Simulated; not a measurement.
Input file:

```yaml
crystal:
  periodic: [false, false, false]
  atoms:
    - {symbol: Al, position_ang: [-0.014558, 0.554795, 1.964999]}
    - {symbol: Al, position_ang: [-0.015392, -1.178604, 0.010515]}
    - {symbol: Al, position_ang: [0.032572, 0.597962, -1.975429]}
    - {symbol: H, position_ang: [-0.070204, 0.691909, -0.002295]}
basis:
  gaussian: {orbitals: cc-pVDZ}
magnetization: {spin_polarized: false, initial_magnetization: 3}
hamiltonian: {xc: hf}
output: {forces: true, orbitals: {seedname: orbitals}}
```

```sh
$ dft run in.yaml --threads 1 --pin off --events-out ev --progress --plain --max-ram 2393MiB
```

Question: One thing in this input was set wrong on purpose, beside settings that are merely unusual. What is the gravest fault, and what does the program do?

Answer: Multiplicity of wrong parity. How the run ends: refused.
```
Error: a molecule whose nuclei and cores have a total charge of 40 cannot have a net charge of 0 together with 3 unpaired electrons
```

Timing: the calculation behind this (4 atoms in its input) lasted 0.03 s of wall time on one thread of Arm Neoverse N1. The host was shared, so the time is rough. The program was a development build.
